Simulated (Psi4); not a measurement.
# C3H5NO (methoxyacetonitrile): PBE/cc-pVDZ

What is the vertical singlet–triplet gap of C3H5NO (methoxyacetonitrile) at PBE/cc-pVDZ? 

The calculation is run with Psi4 1.11.

### Step 1. The molecule

The species is C3H5NO (10 atoms), meant as a singlet with charge 0. As SMILES, `COCC#N`. The coordinates come from a PBE0-D4/def2-TZVP relaxation. This is one conformer, not always the lowest.

Bond lengths: C1–O2 1.406 Å, O2–C3 1.395 Å, C3–C4 1.459 Å, C4–N5 1.148 Å, C1–H6 1.098 Å, C1–H7 1.089 Å, C1–H8 1.098 Å, C3–H9 1.101 Å, C3–H10 1.101 Å. Some angles: C1–O2–C3 111.6°, O2–C3–C4 109.6°, C3–C4–N5 178.2°, O2–C1–H6 111.4°, O2–C1–H7 107.0°, O2–C1–H8 111.4°, O2–C3–H9 111.7°, O2–C3–H10 111.7°, C4–C3–H9 108.2°, C4–C3–H10 108.2°.

### Step 2. Energy and gradient at PBE/cc-pVDZ

File c3h5no.xyz:

```xyz
10
C3H5NO
C      0.002500    -0.162100    -1.509400
O      0.669600    -0.111300    -0.272700
C     -0.217300     0.116000     0.780100
C      0.518300     0.160200     2.039200
N      1.066300     0.200800     3.047400
H     -0.510800     0.783800    -1.727000
H      0.758500    -0.341100    -2.272200
H     -0.733400    -0.976600    -1.534700
H     -0.975100    -0.679200     0.851800
H     -0.753400     1.070000     0.660800
```

File c3h5no_ase.py:

```python
import numpy as np
from ase.calculators.psi4 import Psi4
from ase.io import read

atoms = read('c3h5no.xyz')
calc = Psi4(atoms=atoms, method='pbe', basis='cc-pVDZ', memory='1600MB', num_threads=1, charge=0, multiplicity=1, label='psi4-calc')
calc.psi4.set_options({'puream': True, 'e_convergence': 1e-09, 'd_convergence': 1e-08, 'scf_type': 'pk', 'dft_radial_points': 99, 'dft_spherical_points': 590})
atoms.calc = calc

forces = atoms.get_forces()
print(f'energy: {atoms.get_potential_energy():.6f} eV')
print('forces / eV A^-1')
print(np.round(forces, 5))
```

Launch:

```bash
$ python c3h5no_ase.py
```

psi4-calc.dat:

```text
[...]
  Running in c1 symmetry.
[...]
  Nuclear repulsion =  157.940046966713766
[...]
  Multiplicity = 1
[...]
  Nalpha       = 19
  Nbeta        = 19
[...]
    Number of basis functions: 95
[...]
   @RKS iter   1:  -246.62935008487077   -2.38970e-01   8.36872e-03 ADIIS/DIIS
[...]
   @RKS iter  13:  -246.96762448401125   -3.18323e-12   1.42780e-09 DIIS
[...]
    Orbital Energies [Eh]
    ---------------------
    Doubly Occupied:
       1A    -18.794497     2A    -13.996997     3A     -9.992383
       4A     -9.954058     5A     -9.933754     6A     -0.986192
       7A     -0.830554     8A     -0.709981     9A     -0.616913
      10A     -0.491854    11A     -0.470781    12A     -0.459400
      13A     -0.387409    14A     -0.383917    15A     -0.312350
      16A     -0.306268    17A     -0.299018    18A     -0.296917
      19A     -0.234274
[...]
  @RKS Final Energy:  -246.96762448401125
   => Energetics <=
    Nuclear Repulsion Energy =            157.9400469667137656
    One-Electron Energy =                -647.0931911264601695
    Two-Electron Energy =                 275.4867527406121326
    DFT Exchange-Correlation Energy =     -33.3012330648770245
    Empirical Dispersion Energy =           0.0000000000000000
    VV10 Nonlocal Energy =                  0.0000000000000000
    Total Energy =                       -246.9676244840112531
[...]
 Multipole Moments:
 ------------------------------------------------------------------------------------
     Multipole            Electronic (a.u.)      Nuclear  (a.u.)        Total (a.u.)
 ------------------------------------------------------------------------------------
 L = 1.  Multiply by 2.5417464519 to convert [e a0] to [Debye]
 Dipole X            :          2.8218596           -3.8613703           -1.0395107
 Dipole Y            :          0.2716744           -0.2842285           -0.0125541
 Dipole Z            :          5.7584056           -7.0790636           -1.3206580
 Magnitude           :                                                    1.6807372
[...]
  -Total Gradient:
     Atom            X                  Y                   Z
    ------   -----------------  -----------------  -----------------
       1       -0.001179262694    -0.000252373265    -0.003765412642
       2       -0.015087671567     0.002028346846     0.000992351076
       3       -0.003645267058     0.000181803571    -0.002521933157
       4        0.024940932532     0.001731020402     0.044853420768
       5       -0.028541672451    -0.002054860110    -0.051970496452
       6        0.006346067500    -0.009744807998     0.003458529354
       7       -0.007760380933     0.001847631120     0.007981023007
       8        0.008633625876     0.008378740367     0.001465660155
       9        0.009269426635     0.007821006170    -0.001216831123
      10        0.007021041507    -0.009937167506     0.000713893438
[...]
```

Standard output:

```text
energy: -6720.331365 eV
forces / eV A^-1
[[ 0.06064  0.01298  0.19363]
 [ 0.77584 -0.1043  -0.05103]
 [ 0.18745 -0.00935  0.12968]
 [-1.28251 -0.08901 -2.30646]
 [ 1.46767  0.10567  2.67243]
 [-0.32633  0.5011  -0.17784]
 [ 0.39905 -0.09501 -0.4104 ]
 [-0.44396 -0.43085 -0.07537]
 [-0.47665 -0.40217  0.06257]
 [-0.36104  0.51099 -0.03671]]
```

Wall time 31 s (1 thread of Intel Xeon 6975P-C (Granite Rapids), shared host); peak memory 0.88 GiB.

### Step 3. The triplet: the energy at UPBE/cc-pVDZ

File input.inp:

```
memory 1600 MB

molecule {
  0 3
  C
  O 1 R2
  C 2 R3 1 A3
  C 3 R4 2 A4 1 D4
  N 4 R5 2 A5 3 D5
  H 1 R6 2 A6 3 D6
  H 1 R7 6 A7 2 D7
  H 1 R8 7 A8 6 D8
  H 3 R9 2 A9 1 D9
  H 3 R10 9 A10 2 D10

  R2 = 1.406069
  R3 = 1.395222
  A3 = 111.59104
  R4 = 1.458902
  A4 = 109.61239
  D4 = 179.98427
  R5 = 1.148225
  A5 = 147.49903
  D5 = -179.99912
  R6 = 1.097977
  A6 = 111.40671
  D6 = 60.80372
  R7 = 1.08878
  A7 = 109.11072
  D7 = -117.94219
  R8 = 1.097998
  A8 = 109.10327
  D8 = 118.66681
  R9 = 1.100793
  A9 = 111.658
  D9 = 60.06611
  R10 = 1.100796
  A10 = 107.32846
  D10 = 122.66944
  symmetry c1
  no_reorient
  no_com
}

set globals {
  basis cc-pVDZ
  reference uks
  puream true
  e_convergence 1e-09
  d_convergence 1e-08
  scf_type pk
  dft_radial_points 99
  dft_spherical_points 590
  maxiter 100
}

result, w = energy('pbe', return_wfn=True)
```

Launch:

```bash
$ psi4 -i input.inp -o input.out -n 1
```

input.out:

```text
[...]
  Running in c1 symmetry.
[...]
  Nuclear repulsion =  157.940023903018215
[...]
  Multiplicity = 3
[...]
  Nalpha       = 20
  Nbeta        = 18
[...]
    Number of basis functions: 95
[...]
   @UKS iter   1:  -246.23443844419404    1.55940e-01   9.61211e-03 DIIS/ADIIS
[...]
   @UKS iter  27:  -246.74133323610278    1.78773e-11   2.20332e-09 DIIS
[...]
   @S^2 Observed:                2.002771230E+00
[...]
    Orbital Energies [Eh]
    ---------------------
    Alpha Occupied:
       1A    -18.873169     2A    -13.968954     3A     -9.997144
       4A     -9.969620     5A     -9.908736     6A     -1.045757
       7A     -0.822903     8A     -0.726798     9A     -0.639714
      10A     -0.509820    11A     -0.501585    12A     -0.497195
      13A     -0.410592    14A     -0.402974    15A     -0.347586
      16A     -0.313513    17A     -0.293238    18A     -0.291105
      19A     -0.290815    20A     -0.031530
    Alpha Virtual:
      21A      0.001875    22A      0.014664    23A      0.052109
      24A      0.073875    25A      0.074022    26A      0.090069
[...]
  @UKS Final Energy:  -246.74133323610278
   => Energetics <=
    Nuclear Repulsion Energy =            157.9400239030182149
    One-Electron Energy =                -646.4854386395793426
    Two-Electron Energy =                 275.0598182226168547
    DFT Exchange-Correlation Energy =     -33.2557367221584670
    Empirical Dispersion Energy =           0.0000000000000000
    VV10 Nonlocal Energy =                  0.0000000000000000
    Total Energy =                       -246.7413332361027756
[...]
 Multipole Moments:
 ------------------------------------------------------------------------------------
     Multipole            Electronic (a.u.)      Nuclear  (a.u.)        Total (a.u.)
 ------------------------------------------------------------------------------------
 L = 1.  Multiply by 2.5417464519 to convert [e a0] to [Debye]
 Dipole X            :          0.0010110           -0.0011298           -0.0001188
 Dipole Y            :         -0.0099074           -0.0383388           -0.0482462
 Dipole Z            :          5.8411068           -8.0686220           -2.2275152
 Magnitude           :                                                    2.2280376
[...]
```

Wall time 56 s (1 thread of Intel Xeon 6975P-C (Granite Rapids), shared host); peak memory 0.87 GiB.

### Step 4. Results

At PBE/cc-pVDZ:

```
                                        quantity          value
                           singlet: total energy  -246.96762 Eh
                          singlet: dipole moment         4.27 D
                            singlet: HOMO energy       -6.37 eV
                            singlet: LUMO energy       -0.68 eV
                          singlet: HOMO–LUMO gap        5.70 eV
               singlet: largest force on an atom     3.051 eV/Å
                           triplet: total energy  -246.74133 Eh
                          triplet: dipole moment         5.66 D
     triplet: HOMO energy (highest over α and β)       -0.86 eV
                                   triplet: ⟨S²⟩          2.003
vertical energy of the triplet above the singlet       6.158 eV
```

**Reading.** At this shape the triplet lies 6.16 eV (142 kcal/mol) above the singlet. The largest force (singlet) is 3.05 eV/Å: the shape isn't a stationary point for this species at this level.
